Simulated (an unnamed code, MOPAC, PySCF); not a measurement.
Molecule: C$_{3}$H$_{7}$O, charge 1, multiplicity 1. SMILES: [OH+]=C(C)C
Coordinates optimised at B3LYP-D3(BJ)/def2-TZVP (unnamed code):
```
C
O 1 1.2757
H 2 0.9771 1 114.57
C 1 1.4647 2 115.92 3 -177.94
H 4 1.0872 1 112.04 2 -17.43
H 4 1.0909 5 112.14 1 125.31
H 4 1.1002 5 108.66 6 117.02
C 1 1.4692 2 121.48 3 2.28
H 8 1.0895 1 113.34 2 -16.54
H 8 1.0914 9 110.84 1 124.85
H 8 1.0992 9 108.81 10 116.24
```
Charge +1, spin multiplicity 1.

Unscaled harmonic wavenumbers (cm⁻¹) in rising order, each level at the stationary point that it reaches from this structure (no distance between atoms moves by over 0.3 Å); the order of modes can differ between levels, and a negative number is imaginary. B3LYP-D3(BJ)/def2-TZVP (PySCF, at the structure above): 107, 139, 398, 484, 514, 722, 835, 928, 953, 1080, 1097, 1161, 1366, 1375, 1409, 1427, 1449, 1468, 1492, 1592, 3001, 3011, 3085, 3091, 3140, 3164, 3638.

AM1 (MOPAC): 53, 75, 381, 485, 504, 678, 923, 1000, 1010, 1075, 1105, 1278, 1307, 1311, 1323, 1324, 1382, 1400, 1575, 1737, 2963, 2969, 3014, 3018, 3097, 3105, 3245. Zero-point energy 59.1 against 60.2 kcal/mol; where all levels lie over 400 cm⁻¹, the wavenumbers are on average 0.995 times those of B3LYP-D3(BJ)/def2-TZVP.

PM7 (MOPAC): 51, 72, 367, 463, 476, 628, 925, 974, 992, 1039, 1107, 1124, 1157, 1172, 1193, 1194, 1321, 1341, 1477, 1567, 2568, 2577, 2600, 2606, 2654, 2724, 2742. Zero-point energy 53.1 against 60.2 kcal/mol; where all levels lie over 400 cm⁻¹, the wavenumbers are on average 0.914 times those of B3LYP-D3(BJ)/def2-TZVP.

HF/6-31G* (unnamed code): 88, 131, 408, 507, 543, 778, 855, 1015, 1037, 1180, 1211, 1254, 1509, 1537, 1555, 1565, 1584, 1607, 1619, 1765, 3196, 3202, 3285, 3291, 3330, 3354, 3951. Zero-point energy 64.8 against 60.2 kcal/mol; where all levels lie over 400 cm⁻¹, the wavenumbers are on average 1.081 times those of B3LYP-D3(BJ)/def2-TZVP.
